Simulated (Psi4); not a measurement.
# CH2N2 (methanediimine) at CAM-B3LYP/def2-TZVP

Aim: the energy change on altering one bond length of CH2N2 (methanediimine) at CAM-B3LYP/def2-TZVP, from 2 runs. 

The results are computed with Psi4 1.11.

2 further runs of the same task are left out: 2 set aside as unsound or not needed.

### 1 Starting point

CH2N2: 5 atoms, total charge 0, spin state singlet. As SMILES, `N=C=N`. Geometry: relaxed at PBE0-D4/def2-TZVP.

Bond lengths: N1–C2 1.217 Å, C2–N3 1.217 Å, N1–H4 1.010 Å, N3–H5 1.010 Å. Angles: N1–C2–N3 171.2°, C2–N1–H4 119.5°, C2–N3–H5 119.5°.

### 2 A single-point energy at CAM-B3LYP/def2-TZVP

The input, ch2n2.in:

```
memory 2200 mb

molecule {
  0 1
  N     -1.223010    -0.197100    -0.034990
  C     -0.008090    -0.139620    -0.075660
  N      1.197320    -0.245880    -0.204970
  H     -1.767940     0.622550    -0.262140
  H      1.801730    -0.039940     0.577760
  symmetry c1
}

set {
  basis                def2-TZVP
  reference            rks
  puream               true
  e_convergence        1e-09
  d_convergence        1e-08
  scf_type             pk
  dft_radial_points    99
  dft_spherical_points 590
}

e, wfn = energy('cam-b3lyp', return_wfn=True)
oeprop(wfn, 'WIBERG_LOWDIN_INDICES', 'DIPOLE', 'MAYER_INDICES', title='CAM-B3LYP')
print_variables()
```

Command:

```console
psi4 ch2n2.in ch2n2.out -n 1
```

ch2n2.out:

```text
[...]
  Running in c1 symmetry.
[...]
  Nuclear repulsion =   60.379960303227129
[...]
  Multiplicity = 1
[...]
  Nalpha       = 11
  Nbeta        = 11
[...]
    Number of basis functions: 105
[...]
   @RKS iter   1:  -148.55429034459496   -4.11846e-01   7.22711e-03 DIIS/ADIIS
[...]
   @RKS iter  11:  -148.77690513672823   -1.20508e-11   3.52997e-09 DIIS
[...]
    Orbital Energies [Eh]
    ---------------------
    Doubly Occupied:
       1A    -14.402176     2A    -14.402137     3A    -10.356155
       4A     -1.052952     5A     -0.986170     6A     -0.672827
       7A     -0.627069     8A     -0.493240     9A     -0.485610
      10A     -0.355541    11A     -0.354897
[...]
  @RKS Final Energy:  -148.77690513672823
   => Energetics <=
    Nuclear Repulsion Energy =             60.3799603032271293
    One-Electron Energy =                -319.9780849804804461
    Two-Electron Energy =                 125.3688932798658300
    DFT Exchange-Correlation Energy =     -14.5476737393407252
    Empirical Dispersion Energy =           0.0000000000000000
    VV10 Nonlocal Energy =                  0.0000000000000000
    Total Energy =                       -148.7769051367282316
[...]
 Multipole Moments:
 ------------------------------------------------------------------------------------
     Multipole            Electronic (a.u.)      Nuclear  (a.u.)        Total (a.u.)
 ------------------------------------------------------------------------------------
 L = 1.  Multiply by 2.5417464519 to convert [e a0] to [Debye]
 Dipole X            :         -0.0079896            0.0505563            0.0425667
 Dipole Y            :         -0.1363334            0.8717852            0.7354517
 Dipole Z            :         -0.0739255            0.4722775            0.3983520
 Magnitude           :                                                    0.8374876
[...]
```

Wall time 18 s (1 thread of AMD EPYC 7R43 (Zen 3), shared host); peak memory 0.92 GiB.

### 3 The distorted shape: energy and forces at CAM-B3LYP/def2-TZVP

The input, job.py:

```python
import psi4

psi4.set_memory(2200000000)
psi4.set_num_threads(1)
psi4.set_output_file('psi4.out', False)

mol = psi4.geometry("""
0 1
N     -0.787089    -0.852786     0.146720
C      0.427831    -0.795306     0.106050
N      1.633241    -0.901566    -0.023260
H     -1.767940     0.622550    -0.262140
H      2.237651    -0.695626     0.759470
symmetry c1
no_reorient
no_com
""")

psi4.set_options({
    'basis': 'def2-TZVP',
    'puream': True,
    'e_convergence': 1e-09,
    'd_convergence': 1e-08,
    'scf_type': 'pk',
    'dft_radial_points': 99,
    'dft_spherical_points': 590,
})

result, w = psi4.gradient('CAM-B3LYP', return_wfn=True)
print('gradient / Eh bohr^-1')
print(result.np.round(6))
print(f'energy = {w.energy():.10f} Eh')
```

Command:

```console
python job.py
```

psi4.out:

```text
[...]
  Running in c1 symmetry.
[...]
  Nuclear repulsion =   58.078420079110721
[...]
  Multiplicity = 1
[...]
  Nalpha       = 11
  Nbeta        = 11
[...]
    Number of basis functions: 105
[...]
   @RKS iter   1:  -148.29052174091038   -4.09125e-01   7.77014e-03 ADIIS/DIIS
[...]
   @RKS iter  13:  -148.63714130601272   -3.86251e-11   9.26718e-09 DIIS
[...]
    Orbital Energies [Eh]
    ---------------------
    Doubly Occupied:
       1A    -14.431225     2A    -14.415748     3A    -10.347851
       4A     -1.050506     5A     -0.971469     6A     -0.659349
       7A     -0.511303     8A     -0.492207     9A     -0.480017
      10A     -0.353178    11A     -0.342629
[...]
  @RKS Final Energy:  -148.63714130601272
   => Energetics <=
    Nuclear Repulsion Energy =             58.0784200791107210
    One-Electron Energy =                -315.4495298954402074
    Two-Electron Energy =                 123.1464376952627049
    DFT Exchange-Correlation Energy =     -14.4124691849459694
    Empirical Dispersion Energy =           0.0000000000000000
    VV10 Nonlocal Energy =                  0.0000000000000000
    Total Energy =                       -148.6371413060127225
[...]
 Multipole Moments:
 ------------------------------------------------------------------------------------
     Multipole            Electronic (a.u.)      Nuclear  (a.u.)        Total (a.u.)
 ------------------------------------------------------------------------------------
 L = 1.  Multiply by 2.5417464519 to convert [e a0] to [Debye]
 Dipole X            :        -16.7658103           16.9314944            0.1656842
 Dipole Y            :         33.1556056          -32.3622704            0.7933352
 Dipole Z            :         -3.3992525            3.7753893            0.3761368
 Magnitude           :                                                    0.8934824
[...]
  -Total Gradient:
     Atom            X                  Y                   Z
    ------   -----------------  -----------------  -----------------
       1        0.046849222934    -0.047546344365     0.011615713985
       2        0.013998728124    -0.015981581749     0.004234918174
       3       -0.008490139234     0.001408545191     0.002695915549
       4       -0.052678984122     0.061997607040    -0.016735746623
       5        0.000320893888     0.000121499044    -0.001810480772
[...]
```

Standard output:

```text
gradient / Eh bohr^-1
[[ 0.046849 -0.047546  0.011616]
 [ 0.013999 -0.015982  0.004235]
 [-0.00849   0.001409  0.002696]
 [-0.052679  0.061998 -0.016736]
 [ 0.000321  0.000121 -0.00181 ]]
energy = -148.6371413060 Eh
```

Run time: 32 s. Hardware: 1 thread of AMD EPYC 7R43 (Zen 3), shared host; peak memory 0.92 GiB.

### 4 Results

Level: CAM-B3LYP/def2-TZVP.

```
                                                         quantity          value
                                        first shape: total energy  -148.77691 Eh
                                       first shape: dipole moment         2.13 D
                                         first shape: HOMO energy       -9.66 eV
                                         first shape: LUMO energy        1.59 eV
                                       first shape: HOMO–LUMO gap       11.25 eV
                                    distorted shape: total energy  -148.63714 Eh
                                   distorted shape: dipole moment         2.27 D
                                     distorted shape: HOMO energy       -9.32 eV
                                     distorted shape: LUMO energy       -2.89 eV
                                   distorted shape: HOMO–LUMO gap        6.43 eV
                        distorted shape: largest force on an atom     4.271 eV/Å
energy change with the N1–H4 bond stretched from 1.010 to 1.818 Å       3.803 eV
```

With the N1–H4 bond stretched from 1.010 to 1.818 Å the energy rises by 3.80 eV (88 kcal/mol). The first shape isn't relaxed at this level, so the change isn't measured from a minimum. A restricted reference can't describe the breaking bond well at this length.
